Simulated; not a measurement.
Start from `C=NC(C)(N)F` and change one atom or group to get `C=NC(N)(F)F`.

PBE0-D4/def2-TZVP geometries, multiplicity 1. Each molecule was computed in one conformer, which needn't be the lowest.

```csv
property,`C=NC(C)(N)F`
HOMO–LUMO gap (PBE/def2-TZVPP) / eV,4.54
HOMO–LUMO gap (PBE0/def2-TZVPP) / eV,7.12
HOMO–LUMO gap (ωB97M-V/def2-TZVPP) / eV,11.72
LUMO energy (ωB97M-V/def2-TZVPP) / eV,1.65
HOMO energy (PBE/def2-TZVPP) / eV,-6.19
HOMO energy (ωB97M-V/def2-TZVPP) / eV,-10.08
```

Question: What does the change do to each property? (Best estimate.)

Answer: Computed: 
| property | `C=NC(N)(F)F` | shift |
| --- | --- | --- |
| HOMO–LUMO gap (PBE/def2-TZVPP) / eV | 4.43 | -0.11 |
| HOMO–LUMO gap (PBE0/def2-TZVPP) / eV | 7.12 | 0.00 |
| HOMO–LUMO gap (ωB97M-V/def2-TZVPP) / eV | 11.80 | 0.08 |
| LUMO energy (ωB97M-V/def2-TZVPP) / eV | 1.23 | -0.42 |
| HOMO energy (PBE/def2-TZVPP) / eV | -6.59 | -0.40 |
| HOMO energy (ωB97M-V/def2-TZVPP) / eV | -10.57 | -0.49 |

Positive LUMOs are unbound, so they and the gaps depend on the basis.

Wall-clock times of runs on species here (10 to 13 atoms): PBE0-D4/def2-TZVPP single point (2 runs), 2.4 to 3.8 s each; wB97M-V/def2-TZVPP single point (2 runs), 9 to 14 s each; PBE0-D4/def2-TZVP relaxation (2 runs), 34 to 66 s each. They ran on 4 threads of Arm Neoverse V1. The hosts were shared with other jobs. The program was a development build.
